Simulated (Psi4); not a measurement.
# S2F2 (Difluorodisulfane) at M06-2X/6-311+G(d,p)

What is the vertical ionisation energy of S2F2 (Difluorodisulfane) at M06-2X/6-311+G**? 

The calculation is run with Psi4 1.11.

**1. Starting point**

S2F2 has 4 atoms, charge 0, and is taken as a singlet. SMILES: `FSSF`. Geometry: relaxed at PBE0-D4/def2-TZVP.

Bond lengths: F1–S2 1.631 Å, S2–S3 1.890 Å, S3–F4 1.631 Å. Angles: F1–S2–S3 108.6°, S2–S3–F4 108.6°.

**2. A single-point energy at M06-2X/6-311+G(d,p)**

Input file calc.py:

```python
import psi4

psi4.set_memory(2200000000)
psi4.set_num_threads(1)
psi4.set_output_file('output.dat', False)

molecule = psi4.geometry("""
0 1
F     -3.37079897    -0.37781294    -1.17463486
S     -0.88376822     1.44403422    -1.19500611
S      1.97474490    -0.52230140    -0.34907021
F      2.27978449    -0.54390097     2.71871118
units au
symmetry c1
""")

psi4.set_options({
    'basis': '6-311+G**',
    'puream': True,
    'e_convergence': 1e-09,
    'd_convergence': 1e-08,
    'scf_type': 'pk',
    'dft_radial_points': 99,
    'dft_spherical_points': 590,
})

result, w = psi4.energy('m06-2x', molecule=molecule, return_wfn=True)
psi4.oeprop(w, 'DIPOLE', 'MULLIKEN_CHARGES', 'LOWDIN_CHARGES', title='M06-2X')
print(f'total energy {result:.8f} hartree = {result * 27.211386:.5f} eV')
for k, v in sorted(psi4.core.scalar_variables().items()):
    print(f'{k:45s} {v:18.10f}')
```

Run with:

```console
$ python calc.py
```

output.dat:

```text
[...]
  Running in c1 symmetry.
[...]
  Nuclear repulsion =  230.128319418727699
[...]
  Multiplicity = 1
[...]
  Nalpha       = 25
  Nbeta        = 25
[...]
    Number of basis functions: 104
[...]
   @RKS iter   1:  -995.92299562535027   -7.19300e-02   5.13035e-03 DIIS/ADIIS
[...]
   @RKS iter  12:  -995.98946516168473   -9.09495e-13   2.08804e-09 DIIS
[...]
    Orbital Energies [Eh]
    ---------------------
    Doubly Occupied:
       1A    -90.023070     2A    -90.023069     3A    -25.272029
       4A    -25.272028     5A     -8.383665     6A     -8.383403
       7A     -6.305833     8A     -6.305555     9A     -6.301515
      10A     -6.301022    11A     -6.296547    12A     -6.296545
      13A     -1.379974    14A     -1.375641    15A     -0.972909
      16A     -0.776800    17A     -0.643488    18A     -0.593725
      19A     -0.592265    20A     -0.568944    21A     -0.568417
      22A     -0.531690    23A     -0.436759    24A     -0.375451
      25A     -0.365615
[...]
  @RKS Final Energy:  -995.98946516168473
   => Energetics <=
    Nuclear Repulsion Energy =            230.1283194187276990
    One-Electron Energy =               -1835.5552741575056643
    Two-Electron Energy =                 643.8107847621957944
    DFT Exchange-Correlation Energy =     -34.3732951851024993
    Empirical Dispersion Energy =           0.0000000000000000
    VV10 Nonlocal Energy =                  0.0000000000000000
    Total Energy =                       -995.9894651616847341
[...]
 Multipole Moments:
 ------------------------------------------------------------------------------------
     Multipole            Electronic (a.u.)      Nuclear  (a.u.)        Total (a.u.)
 ------------------------------------------------------------------------------------
 L = 1.  Multiply by 2.5417464519 to convert [e a0] to [Debye]
 Dipole X            :         -0.3145377            0.6946095            0.3800718
 Dipole Y            :         -0.2657454            0.5868381            0.3210927
 Dipole Z            :          0.4451839           -0.9830746           -0.5378907
 Magnitude           :                                                    0.7327220
[...]
  Mulliken Charges: (a.u.)
   Center  Symbol    Alpha    Beta     Spin     Total
       1     F     4.58842  4.58842  0.00000 -0.17684
       2     S     7.91158  7.91158  0.00000  0.17684
       3     S     7.91158  7.91158  0.00000  0.17684
       4     F     4.58842  4.58842  0.00000 -0.17684
   Total alpha = 25.00000, Total beta = 25.00000, Total charge =  0.00000
  Lowdin Charges: (a.u.)
   Center  Symbol    Alpha    Beta     Spin     Total
       1     F     4.75219  4.75219  0.00000 -0.50439
       2     S     7.74781  7.74781  0.00000  0.50438
[...]
```

On the terminal:

```text
total energy -995.98946516 hartree = -27102.25379 eV
CURRENT ENERGY                                   -995.9894651617
CURRENT REFERENCE ENERGY                         -995.9894651617
DD SOLVATION ENERGY                                 0.0000000000
DFT FUNCTIONAL TOTAL ENERGY                      -995.9894651617
DFT TOTAL ENERGY                                 -995.9894651617
DFT VV10 ENERGY                                     0.0000000000
DFT XC ENERGY                                     -34.3732951851
GRID ELECTRONS ALPHA                               25.0000000939
GRID ELECTRONS BETA                                25.0000000939
GRID ELECTRONS TOTAL                               50.0000001878
NUCLEAR REPULSION ENERGY                          230.1283194187
ONE-ELECTRON ENERGY                             -1835.5552741575
PCM POLARIZATION ENERGY                             0.0000000000
PE ENERGY                                           0.0000000000
SCF ITERATION ENERGY                             -995.9894651617
SCF ITERATIONS                                     12.0000000000
SCF TOTAL ENERGY                                 -995.9894651617
TWO-ELECTRON ENERGY                               643.8107847622
XC GRID RADIAL POINTS                              99.0000000000
XC GRID SPHERICAL POINTS                          590.0000000000
XC GRID TOTAL POINTS                           227372.0000000000
```

It took 14 s on 1 thread of Intel Xeon 6975P-C (Granite Rapids), shared host; peak memory 1 GiB.

**3. The doublet cation**

Input file calc.inp:

```
memory 2.2 GB

molecule system {
  1 2
  F
  S 1 1.631451
  S 2 1.889776 1 108.58854
  F 3 1.631446 2 108.58841 1 -87.92605
  symmetry c1
  no_reorient
  no_com
}

set {
  basis 6-311+G**
  reference uks
  puream true
  e_convergence 1e-09
  d_convergence 1e-08
  scf_type pk
  dft_radial_points 99
  dft_spherical_points 590
  maxiter 100
}

result, w = energy("m06-2x", return_wfn=True)
oeprop(w, "MAYER_INDICES", "QUADRUPOLE", "MULLIKEN_CHARGES")
```

Run with:

```console
$ psi4 -i calc.inp -o calc.out -n 1
```

calc.out (excerpt; [...] marks lines left out):

```text
[...]
  Running in c1 symmetry.
[...]
  Nuclear repulsion =  230.128325719284419
[...]
  Multiplicity = 2
[...]
  Nalpha       = 25
  Nbeta        = 24
[...]
    Number of basis functions: 104
[...]
   @UKS iter   1:  -995.47826782567631    3.72798e-01   5.11638e-03 DIIS/ADIIS
[...]
   @UKS iter  16:  -995.57269732842519   -1.47793e-12   5.91169e-09 DIIS
[...]
   @S^2 Observed:                7.647628187E-01
[...]
  @UKS Final Energy:  -995.57269732842519
   => Energetics <=
    Nuclear Repulsion Energy =            230.1283257192844189
    One-Electron Energy =               -1821.6267131473423433
    Two-Electron Energy =                 630.1095761058057860
    DFT Exchange-Correlation Energy =     -34.1838860061731609
    Empirical Dispersion Energy =           0.0000000000000000
    VV10 Nonlocal Energy =                  0.0000000000000000
    Total Energy =                       -995.5726973284251926
[...]
 Multipole Moments:
 ------------------------------------------------------------------------------------
     Multipole            Electronic (a.u.)      Nuclear  (a.u.)        Total (a.u.)
 ------------------------------------------------------------------------------------
 L = 1.  Multiply by 2.5417464519 to convert [e a0] to [Debye]
 Dipole X            :         -0.2672565            0.9296222            0.6623657
 Dipole Y            :         -0.0883405            0.3072587            0.2189182
 Dipole Z            :         -0.2626465            0.9136147            0.6509682
 Magnitude           :                                                    0.9541557
 L = 2.  Multiply by 1.3450342976 to convert [e a0^2] to [Debye ang]
 Quadrupole XX       :        -86.3530415           62.9525275          -23.4005141
 Quadrupole XY       :        -66.0019405           65.2877978           -0.7141427
[...]
  Mulliken Charges: (a.u.)
   Center  Symbol    Alpha    Beta     Spin     Total
       1     F     4.57079  4.47987  0.09092 -0.05066
       2     S     7.92921  7.52013  0.40908  0.55066
       3     S     7.92921  7.52012  0.40909  0.55066
       4     F     4.57079  4.47987  0.09091 -0.05066
   Total alpha = 25.00000, Total beta = 24.00000, Total charge =  1.00000
  Mayer Bond Indices:
  Total Bond Index:
  Irrep: 1 Size: 4 x 4
[...]
```

It took 24 s on 1 thread of Intel Xeon 6975P-C (Granite Rapids), shared host; peak memory 1 GiB.

**4. Summary of results**

At M06-2X/6-311+G**:

| quantity | value |
| --- | --- |
| singlet S2F2: total energy | -995.98947 Eh |
| singlet S2F2: dipole moment | 1.86 D |
| singlet S2F2: HOMO energy | -9.95 eV |
| singlet S2F2: LUMO energy | -0.90 eV |
| singlet S2F2: HOMO–LUMO gap | 9.05 eV |
| doublet cation: total energy | -995.57270 Eh |
| doublet cation: HOMO energy (highest over α and β) | -16.95 eV |
| doublet cation: LUMO energy (lowest over α and β) | -12.78 eV |
| doublet cation: ⟨S²⟩ | 0.765 |
| vertical ionisation energy (to the doublet cation) | 11.341 eV |

What this shows: Removing an electron at fixed nuclei costs 11.34 eV (1094 kJ/mol). −ε(HOMO) before ionisation, 9.95 eV, is 1.39 eV below this ionisation energy. Mulliken charges (singlet S2F2) run from -0.18 on F1 to +0.18 on S2; in a basis this large or diffuse they mean little.
